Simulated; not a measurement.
# Smallest direct gap on the k points sampled of A-type hexagonal La₂O₃ at several levels of theory

No measured value is used here.

```json
[
 {"level (code)": "LDA+SOC", "value (eV)": "?"},
 {"level (code)": "BLYP", "value (eV)": "4.06"},
 {"level (code)": "PBE+SOC", "value (eV)": "3.95"},
 {"level (code)": "PBEsol+SOC", "value (eV)": "3.85"},
 {"level (code)": "RPBE", "value (eV)": "4.08"},
 {"level (code)": "r²SCAN+SOC", "value (eV)": "4.33"},
 {"level (code)": "PBE0", "value (eV)": "?"}
]
```

**Question.** Some entries are withheld; supply them.

**Answer.** 
- LDA+SOC, value (eV): 3.81
- PBE0, value (eV): 6.15

Computed values are for a static lattice. Spin–orbit coupling is included only where a level's name says +SOC; with heavier elements it mostly lowers gaps and can invert bands.  All levels use the same published cell and the same atomic positions (relaxed with PBEsol); nothing was relaxed again at each level. Cutoffs and k meshes differ between the levels. The program's density-functional and Hartree–Fock values are scalar-relativistic unless marked +SOC, with PAW data made under PBE.
